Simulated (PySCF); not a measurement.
Predicted microwave data (PBE0-D3(BJ)/def2-TZVP geometry optimisation, gas phase (PySCF)) for one isomer of C4H8S:

| Quantity | Value |
| --- | --- |
| Rotational constants | A = 10792, B = 2264, C = 2038 MHz |
| Dipole components | \|μa\| = 1.85 D, \|μb\| = 0.94 D, \|μc\| = 0.19 D |
| Inertial defect | -22.09 u·Å² |
| κ | -0.95 |

**Question.** Which structure is it? (One computed conformer of each.)
A. `[C@@H]1([C@@H](S1)C)C` ((2S,3S)-2,3-dimethylthiirane)
B. `[CH3:1][CH2:2][C@H:3]1[CH2:4][S:5]1` with C1–C2–C3–C4 85° (2-ethylthiirane)
C. 2,2-dimethylthiirane, `CC1(C)CS1`

**Answer.** B. It is CC[C@H]1CS1, a near-prolate asymmetric top, point group C1. The candidates at the same level (rigid rotor, commonest isotopes):

```
          SMILES  A (MHz)  B (MHz)  C (MHz)  μa (D)  μb (D)  μc (D)  Δ (u·Å²)  point group                        rotor
       CC1(C)CS1     5589     3517     3035    1.80    0.00    1.08    -67.62           Cs               asymmetric top
     CC[C@H]1CS1    10792     2264     2038    1.85    0.94    0.19    -22.09           C1  near-prolate asymmetric top
C[C@@H]1S[C@H]1C     5447     3546     2395    0.00    2.15    0.00    -24.28           C2               asymmetric top
```

`C[C@@H]1S[C@H]1C` has B 57 % too high; `CC1(C)CS1` has B 55 % too high. No structure here is proved a minimum.

Timing: 3 timed runs behind this (PBE0-D3(BJ)/def2-TZVP geometry optimisation; inputs of 13 atoms) took 44 s to 2 min of wall time each, on one thread of Arm Neoverse V1 or Arm Neoverse V2. The hosts were shared, so the times are rough.
